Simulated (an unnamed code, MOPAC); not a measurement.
Species: C4H9, charge 0, multiplicity 2. SMILES: [CH2]C(C)C

Atoms: C1, H2, C3, H4, H5, C6, H7, H8, H9, C10, H11, H12, H13. Bonds: C1-H2, C1-C3, C1-C6, C1-C10, C3-H4, C3-H5, C6-H7, C6-H8, C6-H9, C10-H11, C10-H12, C10-H13.

Bond lengths (Å) and angles (degrees) optimised at PM3 with MOPAC; MNDO with MOPAC; HF/STO-3G with the unnamed code; HF/6-31G* with the unnamed code; B3LYP/LANL2DZ with the unnamed code; B3LYP/6-31G* with the unnamed code, each started from the B3LYP-D3(BJ)/def2-TZVP structure (unnamed code) of the last column. A row stands for all coordinates that are equal there; 9 of 18 kinds are shown. 6-31G* holds six Cartesian d functions. No wavenumbers were computed at MNDO, HF/STO-3G, B3LYP/LANL2DZ, so these may be saddle points.

| coordinate | PM3 | MNDO | HF/STO-3G | HF/6-31G* | B3LYP/LANL2DZ | B3LYP/6-31G* | B3LYP-D3(BJ)/def2-TZVP |
|---|---|---|---|---|---|---|---|
| C1-H2 | 1.121 | 1.125 | 1.094 | 1.093 | 1.109 | 1.108 | 1.104 |
| C1-C3 | 1.471 | 1.492 | 1.525 | 1.504 | 1.509 | 1.496 | 1.488 |
| C1-C6 | 1.521 | 1.543 | 1.547 | 1.533 | 1.550 | 1.539 | 1.533 |
| C3-H4 | 1.082 | 1.083 | 1.083 | 1.076 | 1.089 | 1.086 | 1.082 |
| C6-H7 | 1.098 | 1.109 | 1.086 | 1.086 | 1.098 | 1.097 | 1.093 |
| C6-H8 | 1.098 | 1.109 | 1.086 | 1.086 | 1.098 | 1.096 | 1.092 |
| C3-C1-C6 | 111.5 | 112.4 | 111.0 | 111.2 | 111.6 | 111.7 | 111.8 |
| C6-C1-C10 | 110.7 | 112.3 | 111.0 | 111.2 | 111.3 | 111.4 | 111.4 |
| H2-C1-C3 | 105.4 | 105.9 | 108.5 | 108.3 | 108.2 | 108.2 | 107.9 |

Mean signed difference of all 12 bond lengths from B3LYP-D3(BJ)/def2-TZVP: PM3 0.001 Å, MNDO 0.012 Å, HF/STO-3G 0.002 Å, HF/6-31G* -0.004 Å, B3LYP/LANL2DZ 0.009 Å, B3LYP/6-31G* 0.005 Å.
